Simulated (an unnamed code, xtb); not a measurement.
# C3H2FNO: 4 structures ranked

4 gas-phase structures of C3H2FNO, from a drawn sample of its isomers (lower ones may exist). Each was relaxed with GFN2-xTB:

A. `Fc1cnco1`, a singlet
B. `Fc1ncco1`, a singlet
C. `Fc1ccon1`, a singlet
D. `Fc1ccno1`, a singlet

Problem. Which do you expect lowest at r2SCAN-D4/def2-SVP, and how would the others follow?

Solution. Calculated order at r2SCAN-D4/def2-SVP: B (0.0), A (16.5), C (109.0), D (109.4) kJ/mol. Less than 1 kcal/mol parts C and D, so the order within that pair means little.

Energies above the lowest of each column, in kJ/mol; the last columns are at B3LYP-D3(BJ)/def2-SVP geometries and were run for some of them only (a dash: not run or not comparable):

| structure | GFN2-xTB | HF/STO-3G | r2SCAN-D4/def2-SVP | B3LYP-D3(BJ)/def2-SVP | CCSD(T)/def2-SVP + ΔMP2/def2-TZVPP |
| --- | --- | --- | --- | --- | --- |
| B | 0.0 | 0.0 | 0.0 | 0.0 | 0.0 |
| A | 12.8 | 6.2 | 16.5 | 14.5 | 15.4 |
| C | 116.8 | 62.3 | 109.0 | 108.4 | 104.9 |
| D | 122.3 | 53.6 | 109.4 | – | – |

Every level run on B puts it lowest or level with the lowest. Frequencies (B3LYP-D3(BJ)/def2-SVP) were run for A, B, C alone. ΔMP2 is the change of the MP2 energy from the smaller to the larger basis.

Over these structures GFN2-xTB departs from r2SCAN-D4/def2-SVP by 6.1 kJ/mol on average once a common shift is removed. The r2SCAN-D4/def2-SVP energy: about 1.4 s on a shared host (unnamed code).

Hardware for the timed runs behind this: 2 threads of Intel Xeon at 2.7 GHz. The machines were shared with other jobs. The unnamed code was a development build.
